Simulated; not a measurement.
Input for the program: U-PBE/cc-pVTZ on H2O (SMILES O), a point of a bond scan (R = 2.214 Å).

Input:
```yaml
crystal:
  periodic: [false, false, false]
  atoms:
    - {symbol: O, position_ang: [-0.00055017, 0.11688585, 0.00000000]}
    - {symbol: H, position_ang: [-1.75373957, -1.23558331, 0.00000000]}
    - {symbol: H, position_ang: [1.76529309, -1.21901963, 0.00000000]}
basis:
  gaussian:
    orbitals: cc-pVTZ
hamiltonian:
  xc: {name: PBE}
magnetization: {spin_polarized: true, initial_magnetization: 0}
```

The head of its log:

```
WARN dft: RAYON_NUM_THREADS=2 ignored (pool sized by the plan → 2); use --threads N
Functional definition: PBE
integrals: 0.00 GiB planned
287 factors; their error is unknown
mean field: 0.10 GiB planned
mean field evaluation 1: about -2046.8819 eV, gradient 6.2e1 eV
mean field evaluation 2: about -1880.3300 eV, gradient 1.0e2 eV
```

Task: Predict the final total energy.

Result: -76.0331 hartree. Its determinant has ⟨S²⟩ = 1.50, a mixture of spin states.
